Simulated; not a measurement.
Start from `C=CC(O)F` and change one atom or group to get `C=CCF`.

PBE0-D4/def2-TZVP geometries, multiplicity 1. Each molecule was computed in one conformer, which needn't be the lowest.

```tsv
property	`C=CC(O)F`
size of the dipole moment (ωB97M-V/def2-TZVPP) / D	2.10
LUMO energy (PBE/def2-TZVPP) / eV	-1.47
HOMO energy (PBE0/def2-TZVPP) / eV	-8.31
LUMO energy (ωB97M-V/def2-TZVPP) / eV	1.71
HOMO energy (ωB97M-V/def2-TZVPP) / eV	-10.60
size of the dipole moment (B3LYP/def2-TZVPP) / D	2.10
```

What does the change do to each property? (Estimate.)

The calculation gave: 
| property | `C=CCF` | shift |
| --- | --- | --- |
| size of the dipole moment (ωB97M-V/def2-TZVPP) / D | 1.69 | -0.41 |
| LUMO energy (PBE/def2-TZVPP) / eV | -0.86 | 0.61 |
| HOMO energy (PBE0/def2-TZVPP) / eV | -7.68 | 0.63 |
| LUMO energy (ωB97M-V/def2-TZVPP) / eV | 2.31 | 0.60 |
| HOMO energy (ωB97M-V/def2-TZVPP) / eV | -9.95 | 0.65 |
| size of the dipole moment (B3LYP/def2-TZVPP) / D | 1.70 | -0.40 |

Dipoles are sizes alone; their direction can turn.

B3LYP here is the variant with VWN-RPA as its local correlation; programs differ in this.

Positive LUMOs are unbound, so they and the gaps depend on the basis.

Wall-clock times of runs on species here (9 to 10 atoms): PBE0-D4/def2-TZVPP single point (2 runs), 1.6 to 2.4 s each on 2 to 4 threads; PBE0-D4/def2-TZVP vibrational analysis, 89 s on 2 threads. They ran on AMD EPYC 7R13 or Arm Neoverse V2. The hosts were shared, and the program was a development build.
